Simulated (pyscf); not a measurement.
Elementary routes open to ethyl (•H₂C–CH₃) + methyl (CH₃•) in the gas phase (triplet surface):
A. ethane (H₃C–CH₃) + methylene (CH₂) [triplet] (C–C broken; C–C formed)
B. ethane (H₃C–CH₃) + methylene (CH₂) [triplet] (C–H broken; C–H formed)

PySCF, gas phase, ωB97X-D3(BJ)/def2-SVP geometries. Correlated levels are frozen-core, on RHF or UHF. ΔMP2 is the change of the MP2 total energy from the triple- to the quadruple-zeta basis.

Question: Rank the routes by free-energy barrier at 1200 K, lowest first, for CCSD(T)/def2-TZVPP + ΔMP2(QZVPP) energies (ideal gas, 1 atm, RRHO with modes under 100 cm⁻¹ raised to 100, one conformer, R ln 2 for chiral ones without a mode under 150 cm⁻¹).

Answer: B (2.40 eV), A (4.02 eV)

Route B is the fastest of these, ahead of the next by 1.62 eV. Both routes give the same products (ΔG = +0.81 eV), so they differ only in the barrier. At 298 K B is still the fastest. Only these routes are compared; each barrier is that of the saddle found, and lower ones may exist. The CCSD(T) − MP2 part came from the unnamed code, without density fitting, on the same reference. A UHF reference is spin-contaminated (<S²> up to 2.13), which harms MP2 most.
